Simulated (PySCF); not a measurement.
## Unknowns

All values are calculated (PySCF): NMR shieldings at PBE0/pcSseg-1/GIAO, structure optimised with GFN2-xTB. Gas phase, equivalent nuclei averaged, non-relativistic, one conformer.

Chemical shifts δ = σref − σ; TMS for ¹H (σ = 31.72 ppm) and ¹³C (σ = 186.93 ppm), all at this level. Splittings of carbon signals by F and P are missing where no couplings were computed. Where no couplings were computed, multiplicities follow the n + 1 count of equivalent neighbours, and m marks all less simple cases (inequivalent or close neighbours, rings, F or P nearby). Acid and N–H amide carbonyl carbons lie up to 10 ppm further downfield in solution (hydrogen bonding). Shifts are as computed. Against solution values, carbons near 30 ppm lie about +3 ppm off and those near 130 ppm about +5 ppm; carbons on Cl a further +6 ppm. Of 1211 compounds with measured shifts, 218 miss one by over three times the rms of a fit or turn the order of signals round; such compounds aren't used in these exercises. Carbons bonded to Cl come out too deshielded. OH and NH positions are gas-phase values without hydrogen bonding to other molecules.

**Question.** C$_{8}$H$_{6}$N$_{2}$. ¹H NMR (400 MHz, computed): δ 9.91 (s, 2H), 8.22 (m, 2H), 8.21 (m, 2H). ¹³C{¹H} NMR (computed): δ 154.4 (CH), 136.8 (CH), 132.0 (CH), 129.8 (C). Identify the compound.

**Answer.** Phthalazine (c1ccc2cnncc2c1). Rings plus π bonds: 7 (2 rings in the answer). 4 carbon signals for 8 carbons: some carbons are equivalent by symmetry or fast rotation. Carbon types of the structure: 2 × C, 6 × CH, which accounts for all hydrogens. δC 154.4: aromatic CH next to a ring nitrogen; the adjacent pyridine-type nitrogen withdraws density from it. δC 136.8, 132.0: aromatic CH; the aromatic region. δC 129.8: ring-fusion aromatic carbon. δH 9.91: hydrogen on an aromatic CH next to a ring nitrogen; ring current plus the neighbouring ring nitrogen.

The shifts were computed for this structure.

**Question.** C$_{7}$H$_{5}$ClF$_{4}$. ¹H NMR (500 MHz, computed): δ 2.53 (m, 1H), 1.94 (m, 1H), 1.62 (m, 1H), 1.53 (m, 1H), 1.37 (m, 1H). ¹³C{¹H} NMR (computed): δ 168.4 (C), 136.8 (C), 104.7 (C), 28.1 (C), 24.8 (CH2), 21.0 (CH), 15.0 (CH2). Give a structure.

**Answer.** `[C@@H]1(C(=C(F)F)F)C[C@]12C[C@@]2(F)Cl`. The formula gives 3 degrees of unsaturation (2 rings in the answer). 7 carbon signals for 7 carbons: no two carbons are equivalent. Carbon types of the structure: 4 × C, 1 × CH, 2 × CH2, which accounts for all hydrogens. δC 168.4, 136.8: fully substituted alkene carbon. δC 104.7, 28.1, 24.8, 21.0, 15.0: three-membered-ring carbon. δH 2.53, 1.94, 1.62, 1.53, 1.37: hydrogen on a three-membered-ring carbon.

The shifts were computed for this structure.

**Question.** C$_{5}$H$_{6}$O$_{3}$Si. ¹H NMR (400 MHz, computed): δ 8.39 (m, 1H), 7.61 (m, 1H), 6.21 (br s, 1H), 4.49 (s, 3H). ¹³C{¹H} NMR (computed): δ 167.0, 160.1, 155.0, 133.0, 124.8. What is it?

**Answer.** SMILES O=C(O)C1=COC([SiH3])=C1. Rings plus π bonds: 4 (1 ring in the answer). 5 carbon signals for 5 carbons: no two carbons are equivalent. Carbon types of the structure: 3 × C, 2 × CH, leaving 4 H on heteroatoms. δC 167.0: carboxylic acid carbon; it is a carbonyl in resonance with an O or N lone pair, the region of acids, esters and amides. δC 160.1: aromatic CH next to the ring oxygen. δC 155.0: substituted aromatic carbon next to the ring oxygen. δC 133.0: aromatic CH; the aromatic region.

The data come from this structure; uniqueness wasn't tested.

Timing: 3 timed runs behind this (PBE0/pcSseg-1 NMR shielding; inputs of 15 to 17 atoms) took 29 to 70 s of wall time each, on one thread of Intel Xeon at 2.7 GHz (where recorded). Some hosts were shared with other jobs.
